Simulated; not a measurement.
How the width of the whole s-p valence band of zinc-blende AlN (metastable phase) moves with the method

No measured width is given here.

```json
[
 {"level (code)": "PBE", "value (eV)": "[?]", "cell (Å³/atom)": "10.50"},
 {"level (code)": "PBE-D4", "value (eV)": "14.96", "cell (Å³/atom)": "10.43"},
 {"level (code)": "r²SCAN+rVV10", "value (eV)": "15.76", "cell (Å³/atom)": "10.39"},
 {"level (code)": "PBE0", "value (eV)": "16.42", "cell (Å³/atom)": "10.50"},
 {"level (code)": "Hartree–Fock", "value (eV)": "20.57", "cell (Å³/atom)": "10.50"}
]
```

### Question
Complete the blanks.

### Answer

- PBE, value (eV): 14.92

Widths are read from band energies on the run's k points.  Values are at the measured cell; PBE-D4 at the level's own equilibrium cell; r²SCAN+rVV10 at the level's own equilibrium cell. Cutoffs and k meshes differ between the levels. The program's density-functional and Hartree–Fock values are scalar-relativistic unless marked +SOC, with PAW data made under PBE.
